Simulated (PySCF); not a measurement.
PySCF input:

```python
from pyscf import gto, scf, dft

mol = gto.M(
    atom='''
    C     0.10850459    0.05504033   -0.05250686
    O     0.22328157    1.21371744   -0.51862629
    O    -1.20140996   -0.25340913    0.44854802
    H    -1.65579332    0.58035355    0.27135946
    C     1.01286197   -0.97365632    0.06482395
    H     0.72779788   -1.92009361    0.50193316
    H     2.02482319   -0.83103053   -0.28656900
    ''',
    basis='def2-tzvpd',
    charge=-1,
    spin=0,
    verbose=4,
)

mf = dft.RKS(mol, xc='m062x').density_fit(auxbasis='def2-universal-jkfit')
mf.grids.level = 4
mf.conv_tol = 1e-9
mf.max_cycle = 100
mf.max_memory = 1500
mf.kernel()
if not mf.converged:
    mf = mf.newton()
    mf.kernel(mf.make_rdm1())
mf.analyze()
```

Problem. Predict the final energy.

Solution. -228.48984 Eh (M06-2X/def2-TZVPD).
